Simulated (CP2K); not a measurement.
**wB97X/cc-pVDZ run of C2F3N (cyanotrifluoromethane)**

Aim: the energy change on altering one bond length of C2F3N (cyanotrifluoromethane) at wB97X/cc-pVDZ, from 2 runs. 

The results are computed with CP2K 2026.2.

## (1) The structure to begin with

C2F3N has 6 atoms, charge 0, and is taken as a singlet. SMILES: `N#CC(F)(F)F`. The coordinates come from a PBE0-D4/def2-TZVP relaxation.

Bond lengths: N1–C2 1.146 Å, C2–C3 1.481 Å, C3–F4 1.326 Å, C3–F5 1.326 Å, C3–F6 1.326 Å. Angles: N1–C2–C3 180.0°, C2–C3–F4 110.1°, C2–C3–F5 110.1°, C2–C3–F6 110.1°, F4–C3–F5 108.8°, F4–C3–F6 108.8°, F5–C3–F6 108.8°.

## (2) The energy at wB97X/cc-pVDZ

File run.inp:

```
&GLOBAL
 PROJECT run
 RUN_TYPE ENERGY
 PRINT_LEVEL MEDIUM
&END GLOBAL

&FORCE_EVAL
 METHOD QS
 &DFT
  BASIS_SET_FILE_NAME ./cc_pvdz.basis
  POTENTIAL_FILE_NAME POTENTIAL
  # Quickstep
  &QS
   METHOD GAPW
   EPS_DEFAULT 1.0E-10
  &END QS
  # real-space grids
  &MGRID
   CUTOFF 280
   REL_CUTOFF 50
   NGRIDS 4
  &END MGRID
  # isolated system
  &POISSON
   PERIODIC NONE
   POISSON_SOLVER MULTIPOLE
  &END POISSON
  # SCF settings
  &SCF
   SCF_GUESS ATOMIC
   EPS_SCF 1.0E-07
   MAX_SCF 100
   ADDED_MOS 5
   &DIAGONALIZATION
    ALGORITHM STANDARD
   &END DIAGONALIZATION
   &MIXING
    METHOD DIRECT_P_MIXING
    ALPHA 0.4
   &END MIXING
  &END SCF
  # exchange and correlation
  &XC
   &XC_FUNCTIONAL
    &HYB_GGA_XC_WB97X
    &END HYB_GGA_XC_WB97X
   &END XC_FUNCTIONAL
   # exact exchange
   &HF
    FRACTION 1.0
    &SCREENING
     EPS_SCHWARZ 1.0E-10
    &END SCREENING
    &INTERACTION_POTENTIAL
     POTENTIAL_TYPE MIX_CL
     SCALE_COULOMB 0.157706
     SCALE_LONGRANGE 0.842294
     OMEGA 0.3
    &END INTERACTION_POTENTIAL
    &MEMORY
     MAX_MEMORY 1050
    &END MEMORY
   &END HF
  &END XC
  &PRINT
   &MOMENTS
    PERIODIC F
    REFERENCE COM
    MAX_MOMENT 1
   &END MOMENTS
   &MO ON
    ENERGIES T
    OCCUPATION_NUMBERS T
    NDIGITS 6
    &EACH
     QS_SCF 0
    &END EACH
    ADD_LAST NUMERIC
   &END MO
   &LOWDIN ON
   &END LOWDIN
   &HIRSHFELD OFF
   &END HIRSHFELD
  &END PRINT
 &END DFT
 &SUBSYS
  &CELL
   ABC 9.3 9.9 9
   PERIODIC NONE
  &END CELL
  &COORD
   UNIT bohr
   N      1.9314891    -3.2221720     1.6884703
   C      0.9187848    -1.5318120     0.7895276
   C     -0.3900395     0.6530893    -0.3726540
   F     -2.4868796    -0.1054467    -1.5161273
   F      1.0988757     1.7517761    -2.0626361
   F     -0.9924842     2.3334338     1.3863031
  &END COORD
  &TOPOLOGY
   &CENTER_COORDINATES
   &END CENTER_COORDINATES
  &END TOPOLOGY
  &KIND N
   BASIS_SET cc-pVDZ
   POTENTIAL ALL
   LEBEDEV_GRID 194
   RADIAL_GRID 100
  &END KIND
  &KIND C
   BASIS_SET cc-pVDZ
   POTENTIAL ALL
   LEBEDEV_GRID 194
   RADIAL_GRID 100
  &END KIND
  &KIND F
   BASIS_SET cc-pVDZ
   POTENTIAL ALL
   LEBEDEV_GRID 194
   RADIAL_GRID 100
  &END KIND
 &END SUBSYS
&END FORCE_EVAL
```

Started as:

```
$ OMP_NUM_THREADS=1 cp2k.psmp -i run.inp -o run.out
```

Standard output:

```text
CP2K| version string:                                       CP2K version 2026.2
[...]
 GLOBAL| Method name                                                        CP2K
[...]
 GLOBAL| Run type                                                         ENERGY
[...]
 DFT| Spin restricted Kohn-Sham (RKS) calculation                            RKS
 DFT| Multiplicity                                                             1
[...]
 DFT| Charge                                                                   0
[...]
 FUNCTIONAL| HYB_GGA_XC_WB97X:
[...]
 QS| Method:                                                                GAPW
[...]
 QS| Density cutoff [a.u.]:                                                140.0
[...]
 QS| Relative density cutoff [a.u.]:                                        25.0
[...]
                             - Atoms:                                          6
[...]
                             - Spherical basis functions:                     84
[...]
 Number of electrons:                                                         46
[...]
     1 P_Mix/Diag. 0.40E+00    5.7     0.80859603      -431.5203795395 -4.32E+02
[...]
    18 DIIS/Diag.  0.29E-07    0.8     0.00000004      -430.3854815905  0.00E+00
  *** SCF run converged in    18 steps ***
[...]
  Overlap energy of the core charge distribution:               0.00003424158552
  Self energy of the core charge distribution:               -419.71523903568158
  Core Hamiltonian energy:                                    -36.25268817639073
  Hartree energy:                                              63.68976575825032
  Exchange-correlation energy:                                -10.17837563727481
  Hartree-Fock Exchange energy:                               -13.64614246159824
[...]
                     Mulliken Population Analysis
 #  Atom  Element  Kind  Atomic population                           Net charge
       1     N        1          7.032168                             -0.032168
       2     C        2          6.140504                             -0.140504
       3     C        2          5.455276                              0.544724
       4     F        3          9.123908                             -0.123908
       5     F        3          9.124104                             -0.124104
       6     F        3          9.124040                             -0.124040
 # Total charge                             46.000000                  0.000000
[...]
  Dipole moment [Debye]
    X= -0.6296292E+00 Y=  0.1047346E+01 Z= -0.5597530E+00  Total=      1.3441318
 ENERGY| Total FORCE_EVAL ( QS ) energy [hartree]           -430.385481590491281
[...]
```

Wall time 21 s (1 thread of Arm Neoverse V1, shared host); peak memory 0.52 GiB.

## (3) The distorted shape, same level

File mol.inp:

```
&GLOBAL
  PROJECT mol
  RUN_TYPE ENERGY
  PRINT_LEVEL MEDIUM
&END

&FORCE_EVAL
  METHOD QUICKSTEP
  &DFT
    BASIS_SET_FILE_NAME ./cc_pvdz.basis
    POTENTIAL_FILE_NAME POTENTIAL
    CHARGE 0
    MULTIPLICITY 1
    &QS
      METHOD GAPW
      EPS_DEFAULT 1.0E-10
    &END
    &MGRID
      CUTOFF 280
      REL_CUTOFF 50
      NGRIDS 4
    &END
    &POISSON
      PERIODIC NONE
      POISSON_SOLVER MULTIPOLE
    &END
    &SCF
      SCF_GUESS ATOMIC
      EPS_SCF 1.0E-07
      MAX_SCF 150
      ADDED_MOS 3
      &DIAGONALIZATION
        ALGORITHM STANDARD
      &END
      &MIXING
        METHOD DIRECT_P_MIXING
        ALPHA 0.4
      &END
    &END
    # functional
    &XC
      &XC_FUNCTIONAL
        &HYB_GGA_XC_WB97X
        &END
      &END
      # exact exchange
      &HF
        FRACTION 1.0
        &SCREENING
          EPS_SCHWARZ 1.0E-10
          SCREEN_ON_INITIAL_P F
        &END
        &INTERACTION_POTENTIAL
          POTENTIAL_TYPE MIX_CL
          SCALE_COULOMB 0.157706
          SCALE_LONGRANGE 0.842294
          OMEGA 0.3
        &END
        &MEMORY
          MAX_MEMORY 1050
        &END
      &END
    &END
    # extra output
    &PRINT
      &MOMENTS
        PERIODIC F
        REFERENCE COM
        MAX_MOMENT 1
      &END
      &MO ON
        ENERGIES T
        OCCUPATION_NUMBERS T
        NDIGITS 6
        &EACH
          QS_SCF 0
        &END
        ADD_LAST NUMERIC
      &END
      &LOWDIN ON
      &END
      &HIRSHFELD OFF
      &END
    &END
  &END
  # atoms, cell and kinds
  &SUBSYS
    &CELL
      ABC [angstrom] 9.5 10.1 9.7
      PERIODIC NONE
    &END
    &COORD
      N      5.824193     3.501392     6.200217
      C      5.288293     4.395892     5.724517
      C      4.595693     5.552092     5.109517
      F      3.486093     5.150692     4.504417
      F      6.013907     6.598608     3.499783
      F      4.276893     6.441292     6.040317
    &END
    &KIND N
      BASIS_SET cc-pVDZ
      POTENTIAL ALL
      LEBEDEV_GRID 194
      RADIAL_GRID 100
    &END
    &KIND C
      BASIS_SET cc-pVDZ
      POTENTIAL ALL
      LEBEDEV_GRID 194
      RADIAL_GRID 100
    &END
    &KIND F
      BASIS_SET cc-pVDZ
      POTENTIAL ALL
      LEBEDEV_GRID 194
      RADIAL_GRID 100
    &END
  &END
&END
```

Started as:

```
$ OMP_NUM_THREADS=1 cp2k.psmp -i mol.inp > mol.out 2>&1
```

Standard output:

```text
CP2K| version string:                                       CP2K version 2026.2
[...]
 GLOBAL| Method name                                                        CP2K
[...]
 GLOBAL| Run type                                                         ENERGY
[...]
 DFT| Spin restricted Kohn-Sham (RKS) calculation                            RKS
 DFT| Multiplicity                                                             1
[...]
 DFT| Charge                                                                   0
[...]
 FUNCTIONAL| HYB_GGA_XC_WB97X:
[...]
 QS| Method:                                                                GAPW
[...]
 QS| Density cutoff [a.u.]:                                                140.0
[...]
 QS| Relative density cutoff [a.u.]:                                        25.0
[...]
                             - Atoms:                                          6
[...]
                             - Spherical basis functions:                     84
[...]
 Number of electrons:                                                         46
[...]
     1 P_Mix/Diag. 0.40E+00    5.4     0.79316019      -430.8814067250 -4.31E+02
[...]
    25 DIIS/Diag.  0.15E-06    0.9     0.00000007      -430.2013812351  0.00E+00
  *** SCF run converged in    25 steps ***
[...]
  Overlap energy of the core charge distribution:               0.00003421695724
  Self energy of the core charge distribution:               -419.71523903568158
  Core Hamiltonian energy:                                    -36.96599651625183
  Hartree energy:                                              64.36568126033325
  Exchange-correlation energy:                                -10.04132321407126
  Hartree-Fock Exchange energy:                               -13.56559467979361
[...]
                     Mulliken Population Analysis
 #  Atom  Element  Kind  Atomic population                           Net charge
       1     N        1          7.001681                             -0.001681
       2     C        2          6.015365                             -0.015365
       3     C        2          5.554033                              0.445967
       4     F        3          9.053749                             -0.053749
       5     F        3          9.321291                             -0.321291
       6     F        3          9.053881                             -0.053881
 # Total charge                             46.000000                 -0.000000
[...]
  Dipole moment [Debye]
    X= -0.2578153E+01 Y= -0.7466357E+00 Z=  0.1953640E+01  Total=      3.3197960
 ENERGY| Total FORCE_EVAL ( QS ) energy [hartree]           -430.201381235056033
[...]
```

It took 28 s on 1 thread of Arm Neoverse V1, shared host; peak memory 0.56 GiB.

## (4) Results

Level: wB97X/cc-pVDZ.

| quantity | value |
| --- | --- |
| first shape: total energy | -430.38548 Eh |
| first shape: dipole moment | 1.34 D |
| first shape: HOMO energy | -13.46 eV |
| first shape: LUMO energy | 1.94 eV |
| first shape: HOMO–LUMO gap | 15.40 eV |
| distorted shape: total energy | -430.20138 Eh |
| distorted shape: dipole moment | 3.32 D |
| distorted shape: HOMO energy | -11.86 eV |
| distorted shape: LUMO energy | -3.46 eV |
| distorted shape: HOMO–LUMO gap | 8.40 eV |
| energy change with the C3–F5 bond stretched from 1.326 to 2.387 Å | 5.010 eV |

In words: With the C3–F5 bond stretched from 1.326 to 2.387 Å the energy rises by 5.01 eV (483 kJ/mol). The first shape isn't relaxed at this level, so the change isn't measured from a minimum. A restricted reference can't describe the breaking bond well at this length.
